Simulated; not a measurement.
Input file:

```yaml
crystal:
  periodic: [false, false, false]
  atoms:
    - {symbol: Si, position_ang: [0.000000, 0.000000, 0.000000]}
    - {symbol: H, position_ang: [1.471943, 0.014227, -0.000096]}
    - {symbol: H, position_ang: [-0.748293, 1.267623, -0.002905]}
    - {symbol: H, position_ang: [-0.723650, -1.281850, 0.003001]}
basis:
  gaussian: {orbitals: "6-31++G**"}
total_charge: 1
correlation: {active_space: {window: {electrons: 2, orbitals: 2}, states: [{multiplicity: 1, weights: [1, 1]}], root: 5}}
```

```sh
$ dft run in.yaml --threads 1 --pin off --events-out ev --progress --plain --max-ram 2393MiB
```

Task: One thing in this input was set wrong on purpose, beside settings that are merely unusual. What is the gravest fault, and what does the program do?

Result: Root beyond the states. How the run ends: refused.
```
Error: the active space averages no state 5, counted from zero
```

Time and hardware: the run behind this (4 atoms in its input) lasted 0.03 s of wall time on one thread of Arm Neoverse V2. The host was shared, and the program was a development build.
